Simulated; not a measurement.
System: C₄H₆N₂Si, charge 0, multiplicity 1. 
Coordinates optimised at B3LYP-D3(BJ)/def2-TZVP:
```xyz
13

Si     2.2559     0.2202     0.3977
C      0.4121     0.0314     0.0533
C     -0.1071    -0.5150    -1.1227
N     -1.4155    -0.6391    -1.3453
C     -2.2201    -0.2108    -0.3783
C     -1.7222     0.3370     0.8015
N     -0.4190     0.4596     1.0211
H      2.6162    -0.5480     1.6092
H      3.0140    -0.2984    -0.7652
H      2.5788     1.6487     0.6051
H      0.5536    -0.8633    -1.9093
H     -3.2883    -0.3038    -0.5420
H     -2.3926     0.6821     1.5814
```
Unstable Hartree-Fock reference: [SiH3]c1cnccn1.

Wanted: enthalpy of formation at 298 K (from the atomisation energy, B3LYP-D3(BJ)/def2-TZVP harmonic zero-point and thermal terms from the program, and the atoms' enthalpies of formation in the G2/97 table, which holds older values for B and Si; no spin-orbit terms, and no core term in the frozen-core levels), in eV. Cores are frozen in the correlated levels unless marked. UHF or UKS for open shells. No spin-orbit coupling. Non-relativistic unless marked X2C. The coupled-cluster limit lacks core correlation, which all-electron functionals hold. CBS marks a two-point X^-3 extrapolation of the correlation energy; Hartree-Fock from the larger set.

```tsv
level	program	enthalpy of formation at 298 K (eV)
HF/aug-cc-pV(D+d)Z	unnamed code	20.67
HF/cc-pV(D+d)Z	unnamed code	20.74
HF/aug-cc-pV(T+d)Z	unnamed code	19.94
SVWN5/def2-TZVPD	unnamed code	-6.88
PBE-D3(BJ)/def2-TZVPD	unnamed code + dftd3	0.26
B3LYP-D4/def2-TZVPD	unnamed code + dftd4	2.17
PBE0/6-31G*	unnamed code	2.23
PBE0/def2-TZVP	unnamed code	2.12
BHLYP-D4/def2-TZVPD	unnamed code + dftd4	4.41
r2SCANh/def2-TZVPD	unnamed code	2.91
r2SCAN0-D4/def2-TZVPD	unnamed code + dftd4	3.51
r2SCAN0/def2-TZVPD	unnamed code	3.62
HSE06-D3(BJ)/def2-TZVPD	unnamed code + dftd3	1.78
LC-wPBE-D4/def2-TZVPD	unnamed code + dftd4	2.15
PBE-QIDH/def2-TZVPD	unnamed code	2.79
MP2/cc-pV(Q+d)Z	unnamed code	1.83
RI-MP2/CBS(aug-cc-pV(T+d)Z,aug-cc-pV(Q+d)Z)	unnamed code	1.12
RI-MP2/CBS(cc-pV(T+d)Z,cc-pV(Q+d)Z)	unnamed code	1.15
CCSD/6-31G	unnamed code	13.18
X2C-CCSD(T)/cc-pVTZ-DK	unnamed code	4.60
CCSD(T)/CBS(cc-pV(T+d)Z,cc-pV(Q+d)Z)	unnamed code	2.71
```
